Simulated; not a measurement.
Job for the program: R-CCSD(T)/cc-pVDZ on CH2O (SMILES C=O).

Input:
```yaml
crystal:
  periodic: [false, false, false]
  atoms:
    - {symbol: C, position_ang: [-0.51476171, 0.09792844, 0.00047720]}
    - {symbol: O, position_ang: [0.67945214, -0.12925920, -0.00062988]}
    - {symbol: H, position_ang: [-1.28091073, -0.71891359, 0.00073344]}
    - {symbol: H, position_ang: [-0.92745369, 1.13903358, 0.00131378]}
basis:
  gaussian:
    orbitals: cc-pVDZ
magnetization: {spin_polarized: false}
correlation: {method: ccsd_t, electrons: outside_noble_gas}
accuracy: high
phonons: {}
scf: {lower_state_search: off}
```

Task: Give the final energy of this run.

Result: -114.2190 hartree (reference determinant -113.8746, T1 diagnostic 0.017).

Task: How many basis functions does it have, and what does it roughly cost on one machine?

Result: 38 functions; about 30 core-seconds (a rough figure).
